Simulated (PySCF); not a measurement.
# P2H4 (diphosphine): MP2/STO-6G

What is the vertical ionisation energy of P2H4 (diphosphine) at MP2/STO-6G? Input form: a Python script.

The calculation is run with PySCF 2.14.0.

6 further runs of the same task are left out: 6 set aside as unsound or not needed.

## Step 1: The structure to begin with

P2H4: 6 atoms, total charge 0, spin state singlet. As SMILES, `PP`. The coordinates come from a PBE0-D4/def2-TZVP relaxation. This is one conformer, not always the lowest.

Bond lengths: P1–P2 2.227 Å, P1–H3 1.422 Å, P1–H4 1.422 Å, P2–H5 1.422 Å, P2–H6 1.422 Å. Angles: P1–P2–H5 93.6°, P1–P2–H6 93.6°, P2–P1–H3 93.6°, P2–P1–H4 93.6°, H5–P2–H6 92.0°, H3–P1–H4 92.0°.

## Step 2: A single-point energy at MP2/STO-6G

Contents of run.py:

```python
from pyscf import gto, mp

system = gto.M(
    atom='''
P        0.365100      -1.048800      -0.082300
P       -0.365200       1.049100       0.078100
H       -0.497000      -1.521600       0.945000
H       -0.572100      -1.392900      -1.094900
H        0.502800       1.524600      -0.942900
H        0.566400       1.389600       1.097000
''',
    basis='sto-6g',
    charge=0,
    verbose=3,
    max_memory=1860,
)

hf = system.RHF()
hf.conv_tol = 1e-10
hf.kernel()
if not hf.converged:
    hf = hf.newton().run(hf.mo_coeff, hf.mo_occ)

pt = mp.MP2(hf, frozen=10).run()
energy = pt.e_tot
print(f'total energy: {energy:.8f} hartree')
```

Started as:

```sh
$ OMP_NUM_THREADS=1 python run.py
```

Output:

```text
converged SCF energy = -681.394327245356
E(RMP2) = -681.47146423908  E_corr = -0.0771369937234586
E(SCS-RMP2) = -681.484259865761  E_corr = -0.0899326204047989
total energy: -681.47146424 hartree
```

It took 1.2 s on 1 thread of Arm Neoverse V1, shared host; peak memory 0.12 GiB.

## Step 3: The doublet cation

Contents of run.py:

```python
from pyscf import gto, scf, mp

mol = gto.Mole()
mol.atom = [
    ('P', (0.365100, -1.048800, -0.082300)),
    ('P', (-0.365200, 1.049100, 0.078100)),
    ('H', (-0.497000, -1.521600, 0.945000)),
    ('H', (-0.572100, -1.392900, -1.094900)),
    ('H', (0.502800, 1.524600, -0.942900)),
    ('H', (0.566400, 1.389600, 1.097000)),
]
mol.verbose = 4
mol.spin = 1
mol.max_memory = 1860
mol.basis = 'sto-6g'
mol.charge = 1
mol.build()

mf = scf.UHF(mol)
mf.conv_tol = 1e-10
mf.kernel()
if not mf.converged:
    mf = mf.newton().run(mf.mo_coeff, mf.mo_occ)

pt = mp.MP2(mf, frozen=10).run()
energy = pt.e_tot
print('Final energy', energy)
```

Started as:

```sh
$ OMP_NUM_THREADS=1 python run.py
```

Output:

```text
PySCF version 2.14.0

[... 86 lines left out ...]
converged SCF energy = -681.182653749265  <S^2> = 0.81050355  2S+1 = 2.0596151
[... 1 line left out ...]
******** <class 'pyscf.mp.ump2.UMP2'> ********
nocc = (np.int64(7), np.int64(6)), nmo = (12, 12)
frozen orbitals 10
E(UMP2) = -681.260698987115  E_corr = -0.0780452378493776
E(SCS-UMP2) = -681.271553639748  E_corr = -0.0888998904827816
E_corr(same-spin) = -0.0054858403113132
E_corr(oppo-spin) = -0.0725593975380644
Final energy -681.2606989871147
```

Run time: 1.3 s. Hardware: 1 thread of Arm Neoverse V1, shared host; peak memory 0.11 GiB.

## Step 4: Summary of results

Level: MP2/STO-6G, 10 core orbitals frozen.

```
                                                                  quantity          value
                                                singlet P2H4: total energy  -681.47146 Eh
                        singlet P2H4: dipole moment (Hartree–Fock density)         0.00 D
                         singlet P2H4: HOMO energy (Hartree–Fock orbitals)       -6.55 eV
                         singlet P2H4: LUMO energy (Hartree–Fock orbitals)        9.58 eV
                       singlet P2H4: HOMO–LUMO gap (Hartree–Fock orbitals)       16.13 eV
                singlet P2H4: correlation energy (10 core orbitals frozen)      -77.1 mEh
                                              doublet cation: total energy  -681.26070 Eh
doublet cation: HOMO energy (Hartree–Fock orbitals) (highest over α and β)      -15.49 eV
 doublet cation: LUMO energy (Hartree–Fock orbitals) (lowest over α and β)       -4.92 eV
              doublet cation: correlation energy (10 core orbitals frozen)      -78.0 mEh
                         doublet cation: ⟨S²⟩ of the reference determinant          0.811
                        vertical ionisation energy (to the doublet cation)       5.735 eV
```

What this shows: Removing an electron at fixed nuclei costs 5.74 eV (132 kcal/mol). In a minimal basis such a difference can be off by several eV, whatever the method. Mulliken charges (singlet P2H4) of the mean-field density run from -0.13 on H3 to +0.25 on P1.
